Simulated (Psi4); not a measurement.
# A workflow on BNH3Cl (SMILES NBCl), part 2 of 3

Psi4 1.11. Earlier steps stand in the parts before.

## 3. The doublet cation: a single-point energy at UPBE/def2-SVPD (density fitting) (run 2)

bclh3n.inp reads:

```
memory 1600 mb

molecule {
  1 2
  N
  B 1 R2
  Cl 2 R3 1 A3
  H 1 R4 2 A4 3 D4
  H 1 R5 4 A5 2 D5
  H 2 R6 1 A6 4 D6

  R2 = 1.394081
  R3 = 1.787582
  A3 = 119.50786
  R4 = 1.017833
  A4 = 122.21761
  D4 = -179.98017
  R5 = 1.019429
  A5 = 114.55281
  D5 = -179.99725
  R6 = 1.207356
  A6 = 121.8408
  D6 = -0.01363
  units angstrom
  symmetry c1
}

set reference uks

e_tot, wfn = energy('pbe/def2-SVPD', return_wfn=True)
print_variables()
```

On the command line:

```
$ psi4 bclh3n.inp bclh3n.out -n 1
```

bclh3n.out:

```text
Psi4 1.11 release

   => Loading Basis Set <=

    Name: DEF2-SVPD
    Role: ORBITAL
    Keyword: BASIS

         ---------------------------------------------------------
                                   SCF
                              UKS Reference
                        1 Threads,   1525 MiB Core
         ---------------------------------------------------------

  ==> Geometry <==

    Molecular point group: c1
    Full point group: C1

    Geometry (in Angstrom), charge = 1, multiplicity = 2:

       Center              X                  Y                   Z               Mass
    ------------   -----------------  -----------------  -----------------  -----------------
         N           -0.000010339579     0.846909719693    -1.520886505266    14.003074004430
         B           -0.000010339579     0.846909719693    -0.126805505266    11.009305360000
         CL          -0.000010339579    -0.708801686442     0.753655412405    34.968852682000
         H            0.000287691825     1.708026254750    -2.063530255914     1.007825032230
         H           -0.000260964766    -0.005823755746    -2.079528647512     1.007825032230
         H            0.000588638349     1.872579275939     0.510148271198     1.007825032230

  Running in c1 symmetry.

  Rotational constants: A =      1.67826  B =      0.18072  C =      0.16315 [cm^-1]
  Rotational constants: A =  50312.95629  B =   5417.88078  C =   4891.18080 [MHz]
  Nuclear repulsion =   84.536687483046464

  Charge       = 1
  Multiplicity = 2
  Electrons    = 31
  Nalpha       = 16
  Nbeta        = 15

  ==> Algorithm <==

  SCF Algorithm Type is DF.
  DIIS enabled.
  MOM disabled.
  Fractional occupation disabled.
  Guess Type is SAD.
  Energy threshold   = 1.00e-06
  Density threshold  = 1.00e-06
  Integral threshold = 1.00e-12

  ==> Primary Basis <==

  Basis Set: DEF2-SVPD
    Blend: DEF2-SVPD
    Number of shells: 39
    Number of basis functions: 91
    Number of Cartesian functions: 97
    Spherical Harmonics?: true
    Max angular momentum: 2

  ==> DFT Potential <==

   => LibXC <=

    Version 7.1.2

   => Composite Functional: PBE <=

    PBE GGA Exchange-Correlation Functional

    Deriv               =              1
    GGA                 =           TRUE
    Meta                =          FALSE

    Exchange Hybrid     =          FALSE
    MP2 Hybrid          =          FALSE

   => Exchange Functionals <=

    1.0000     XC_GGA_X_PBE

   => Correlation Functionals <=

    1.0000     XC_GGA_C_PBE

   => LibXC Density Thresholds  <==

    XC_GGA_C_PBE:  1.00E-12
    XC_GGA_X_PBE:  1.00E-15

   => Molecular Quadrature <=

    Radial Scheme          =       TREUTLER
    Pruning Scheme         =           NONE
    Nuclear Scheme         =       TREUTLER

    Blocking Scheme        =         OCTREE
    BS radius alpha        =              1
    Pruning alpha          =              1
    Radial Points          =             75
    Spherical Points       =            302
    Total Points           =         130848
    Total Blocks           =           1033
    Max Points             =            256
    Max Functions          =             90
    Weights Tolerance      =       1.00E-15

   => Loading Basis Set <=

    Name: (DEF2-SVPD AUX)
    Role: JKFIT
    Keyword: DF_BASIS_SCF

  ==> Integral Setup <==

  DFHelper Memory: AOs need 0.023 GiB; user supplied 0.804 GiB.
  SCF_SUBTYPE=INCORE selected. In-core MEM_DF algorithm will be used.
  Using in-core AOs.

  ==> MemDFJK: Density-Fitted J/K Matrices <==

    J tasked:                   Yes
    K tasked:                    No
    wK tasked:                   No
    Memory [MiB]:               823
    Algorithm:                 Core
    Schwarz Cutoff:           1E-12
    Mask sparsity (%):       0.3381
    Fitting Condition:        1E-10

   => Auxiliary Basis Set <=

  Basis Set: (DEF2-SVPD AUX)
    Blend: DEF2-UNIVERSAL-JKFIT
    Number of shells: 106
    Number of basis functions: 334
    Number of Cartesian functions: 397
    Spherical Harmonics?: true
    Max angular momentum: 4

  Cached 100.0% of DFT collocation blocks in 0.314 [GiB].

  Minimum eigenvalue in the overlap matrix is 1.3357839614E-04.
  Reciprocal condition number of the overlap matrix is 1.6753206974E-05.
    Using symmetric orthogonalization.

  ==> Pre-Iterations <==

  SCF Guess: Superposition of Atomic Densities via on-the-fly atomic UHF (no occupation information).

   -------------------------
    Irrep   Nso     Nmo
   -------------------------
     A         91      91
   -------------------------
    Total      91      91
   -------------------------

  ==> Iterations <==

                           Total Energy        Delta E     RMS |[F,P]|

   @DF-UKS iter SAD:  -540.83245960623469   -5.40832e+02   0.00000e+00
   @DF-UKS iter   1:  -540.44474900068451    3.87711e-01   9.16592e-03 DIIS/ADIIS
   @DF-UKS iter   2:  -538.95065032149103    1.49410e+00   1.85691e-02 DIIS/ADIIS
   @DF-UKS iter   3:  -540.74701753750787   -1.79637e+00   2.66334e-03 DIIS/ADIIS
   @DF-UKS iter   4:  -540.68738220024284    5.96353e-02   4.90837e-03 DIIS/ADIIS
   @DF-UKS iter   5:  -540.78086811634898   -9.34859e-02   2.33241e-03 DIIS/ADIIS
   @DF-UKS iter   6:  -540.80508351242406   -2.42154e-02   1.16771e-03 DIIS/ADIIS
   @DF-UKS iter   7:  -540.80577682205740   -6.93310e-04   1.01084e-03 DIIS/ADIIS
   @DF-UKS iter   8:  -540.75727044438338    4.85064e-02   2.84191e-03 DIIS/ADIIS
   @DF-UKS iter   9:  -540.76025231849769   -2.98187e-03   2.73945e-03 DIIS/ADIIS
[... 81 lines of further cycles ...]
   @DF-UKS iter  91:  -540.75639596369160   -2.36666e-05   2.86039e-03 DIIS/ADIIS
   @DF-UKS iter  92:  -540.75505959886289    1.33636e-03   2.90498e-03 DIIS/ADIIS
   @DF-UKS iter  93:  -540.75693163863593   -1.87204e-03   2.84138e-03 DIIS/ADIIS
   @DF-UKS iter  94:  -540.75834273537021   -1.41110e-03   2.79166e-03 DIIS/ADIIS
   @DF-UKS iter  95:  -540.75638322313137    1.95951e-03   2.85952e-03 DIIS/ADIIS
   @DF-UKS iter  96:  -540.75696867817794   -5.85455e-04   2.84008e-03 DIIS/ADIIS
   @DF-UKS iter  97:  -540.77501781850788   -1.80491e-02   2.48111e-03 DIIS/ADIIS
   @DF-UKS iter  98:  -540.73061601395978    4.44018e-02   3.65689e-03 DIIS/ADIIS
   @DF-UKS iter  99:  -540.74755179161900   -1.69358e-02   3.25869e-03 DIIS/ADIIS
   @DF-UKS iter 100:  -540.76768960741572   -2.01378e-02   2.70852e-03 DIIS/ADIIS

PsiException: Could not converge SCF iterations in 100 iterations.

  Failed to converge.

psi4.driver.p4util.exceptions.SCFConvergenceError: Could not converge SCF iterations in 100 iterations.

Printing out the relevant lines from the Psithon --> Python processed input file:
      units angstrom
      symmetry c1
    """)
    core.IO.set_default_namespace("")
    core.set_global_option("REFERENCE", "uks")
--> e_tot, wfn = energy('pbe/def2-SVPD', return_wfn=True)
    print_variables()

!-------------------------------------------------------!
!                                                       !
!  Could not converge SCF iterations in 100 iterations. !
!                                                       !
!-------------------------------------------------------!

    Psi4 run time: 0:00:38.50
```

Run time: 40 s. Hardware: 1 thread of Intel Xeon 6975P-C (Granite Rapids), shared host; peak memory 0.54 GiB.

The run stopped without converging.

Runs 3 to 7 aren't shown in full; the table further down has their settings and results.

(Part 2 of 3 ends here.)
